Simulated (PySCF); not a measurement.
Simulated absorption spectrum

C₄H₁₂N (charge +1).
SMILES: `CCC[NH2+]C`

The calculation used TDDFT CAM-B3LYP/def2-SVPD, vertical, gas phase, core orbitals frozen in the response in PySCF 2.14.0, density-fitted response routines. Isolated species at its GFN2-xTB geometry (one conformer only). Torsions of this conformer, `[CH3:1][CH2:2][CH2:3][NH2+:4][CH3:5]`: C1–C2–C3–N4 180°, C2–C3–N4–C5 180°.

Each state is given a Gaussian of 0.5 eV full width at half maximum, with ε(max) = 2.175×10⁸ f / Δν̃ (Δν̃ the width in cm⁻¹). The width is an assumption, not a result. The curve ends short of the highest state used, and states not computed would add to its high-energy end.

| λ (nm) | ε (L mol⁻¹ cm⁻¹) |
| --- | --- |
| 127.5 | 2381 |
| 128.0 | 2262 |
| 128.5 | 2210 |
| 129.0 | 2200 |
| 129.5 | 2210 |
| 130.0 | 2220 |
| 130.4 | 2218 |
| 130.9 | 2191 |
| 131.4 | 2136 |
| 131.9 | 2051 |
| 132.4 | 1942 |
| 132.9 | 1817 |
| 133.3 | 1712 |
| 133.8 | 1580 |
| 134.3 | 1455 |
| 134.8 | 1342 |
| 135.3 | 1243 |
| 135.8 | 1157 |
| 136.2 | 1098 |
| 136.7 | 1032 |
| 137.2 | 974 |
| 137.7 | 920 |
| 138.2 | 867 |
| 138.6 | 824 |
| 139.1 | 770 |
| 139.6 | 714 |
| 140.1 | 656 |
| 140.6 | 597 |
| 141.1 | 538 |
| 141.5 | 492 |
| 142.0 | 435 |
| 142.5 | 380 |
| 143.0 | 329 |
| 143.5 | 281 |
| 144.0 | 237 |
| 144.4 | 205 |
| 144.9 | 170 |
| 145.4 | 138 |
| 145.9 | 111 |
| 146.4 | 89 |
| 146.9 | 69 |
| 147.3 | 57 |
| 147.8 | 43 |
| 148.3 | 33 |
| 148.8 | 24 |
| 149.3 | 18 |
| 149.8 | 13 |
| 150.2 | 10 |
| 150.7 | 7 |
| 151.2 | 5 |
| 151.7 | 3 |
| 152.2 | 2 |
| 152.7 | 2 |
| 153.1 | 1 |
| 153.6 | 1 |
| 154.1 | 0 |

(1) Locate the maxima and give the states behind the curve.

(2) Coming from long wavelengths, where does ε first pass 100 L mol⁻¹ cm⁻¹?

Results:

(1) 130 nm (9.53 eV), ε about 2200, made up of S3 (87%) (hardly more than a shoulder) (ε in L mol⁻¹ cm⁻¹; maxima over ε = 5, shares over 10%). At its high-energy end, 9.72 eV, the curve is still rising (ε about 2400, from S3, S4 and S5). The states used: S1 8.80 eV (f 0.0045); S2 9.06 eV (f 0.012); S3 9.49 eV (f 0.037); S4 9.94 eV (f 0.017); S5 10.11 eV (f 0.047); S6 10.17 eV (f 0.031); S7 10.27 eV (f 0.028); S8 10.32 eV (f 0.034).

(2) At about 146 nm (8.48 eV), 0.31 eV below S1.

The TDDFT CAM-B3LYP/def2-SVPD run behind this (17 atoms in its input) needed 27 s of wall time on one thread of Arm Neoverse V1, with a peak memory of 0.87 GiB. The host was shared, so the time is rough.
